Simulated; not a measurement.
System: C3H3, charge 0, doublet. C3H3 (SMILES C#C[CH2], doublet).
B3LYP-D3(BJ)/def2-TZVP minimum from the program:
```xyz
6

C     -0.0011     0.0113     0.1144
C     -0.0126     0.1308     1.3291
C      0.0118    -0.1223    -1.2430
H     -0.0226     0.2347     2.3859
H      0.9454    -0.1572    -1.7878
H     -0.9114    -0.1960    -1.8016
```
Charge 0, spin multiplicity 2.

Atomisation energy term by term, kcal/mol (programs: the program). Radicals and triplets start from unrestricted determinants; spin-orbit coupling is neglected. Cores are frozen in correlated methods. Rows without X2C or -DK are non-relativistic. CBS(X,Y): correlation extrapolated as X^-3, Hartree-Fock from the larger set (Q,5: extrapolated as (X+1)exp(-9√X)). A bracket is a step between two methods taken in the basis named. '+ core + X2C': CCSD(T) terms for core correlation (cc-pwCVTZ) and scalar relativity (cc-pVTZ-DK). For partners of very few electrons the exact lower level stands in for a higher one. The UHF reference of C3H3 (C#C[CH2], doublet) is spin-contaminated (<S^2> up to 0.21 over the pure value in the sets run).

```tsv
term	basis	kcal/mol
Hartree-Fock	CBS(cc-pVQZ,cc-pV5Z)	452.67
CCSD correlation	CBS(cc-pVQZ,cc-pV5Z)	138.06
(T)	CBS(cc-pVQZ,cc-pV5Z)	11.33
CCSDT(Q) - CCSD(T)	cc-pVDZ	1.02
core correlation	cc-pwCVTZ	3.43
scalar relativity	X2C, cc-pVTZ-DK	-0.46
minus zero-point energy	B3LYP-D3(BJ)/def2-TZVP, harmonic	-25.72
sum: D0		580.3
```
